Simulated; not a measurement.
**Worked example: the interaction energy**

The pair of Cl₂ (SMILES ClCl, atoms 1–2) and CH₃F (SMILES CF, atoms 3–7), both closed shells, in one local arrangement (a lower one may exist), relaxed at PBE0-D4/def2-TZVP:

```csv
atom,x (Å),y (Å),z (Å)
Cl1,-0.2792,0.0943,-4.0554
Cl2,-0.1456,-0.5021,-2.1648
C3,0.0869,0.1382,1.2764
F4,0.0459,-1.0573,0.5848
H5,0.9621,0.7040,0.9521
H6,0.1533,-0.0785,2.3442
H7,-0.8235,0.7012,1.0626
```

Both fragments are computed in the basis of the whole pair.

Basis: def2-TZVPPD and def2-QZVPPD; cores frozen in the correlated methods.

Energies in eV:

| quantity | pair | first fragment | second fragment |
| --- | --- | --- | --- |
| Hartree–Fock, triple zeta (X = 3) | -28792.04590 | -25006.84885 | -3785.18701 |
| Hartree–Fock, quadruple zeta (X = 4) | -28792.88673 | -25007.53123 | -3785.34696 |
| MP2 correlation, X = 3 | -22.32789 | -10.41105 | -11.84421 |
| MP2 correlation, X = 4 | -24.27955 | -11.43289 | -12.76536 |
| CCSD(T) correlation, X = 3 | -24.54285 | -11.81821 | -12.66071 |

Q: Work out the interaction energy at the basis limit: extrapolate Hartree–Fock as E(X) = E∞ + A exp(−7.88 √X) and the MP2 correlation as E(X) = E∞ + B X^−2.97 (the exponents that Neese and Valeev fitted for def2-TZVPP and QZVPP, reused here for the diffuse sets), then add CCSD(T) − MP2 in triple zeta.

A: Each step is linear, so take the differences first (pair − first fragment − second fragment): Hartree–Fock -0.01004 (X = 3) and -0.00854 (X = 4); MP2 correlation -0.07263 and -0.08130; CCSD(T) correlation -0.06393.
Two points give E∞ = E(4) + w [E(4) − E(3)], with w = 1/(exp(7.88 (2 − √3)) − 1) = 0.1377 for Hartree–Fock and w = 1/((4/3)^2.97 − 1) = 0.7407 for the correlation.
Hartree–Fock: -0.00854 + 0.1377 × 0.00150 = -0.0083 eV.
MP2 correlation: -0.08130 + 0.7407 × (-0.00867) = -0.0877 eV.
CCSD(T) − MP2: -0.06393 − (-0.07263) = 0.0087 eV.
Sum: -0.0083 + (-0.0877) + 0.0087 = -0.0873 eV, or -2.01 kcal/mol. Plain CCSD(T) in triple zeta gives -0.0740 eV, so the larger basis shifts the result by -0.0133 eV.

T1 diagnostic: at most 0.011.

For scale, one of the runs: CCSD(T)/def2-TZVPPD, 230 basis functions, launched by `dft run in.yaml --threads 4 --pin off --events-out ev --progress --plain --max-ram 9574MiB`. Time: 23 s of wall clock on 4 CPU threads of an AMD EPYC 9R45; the host was shared. Peak host memory: 3.8 GiB.
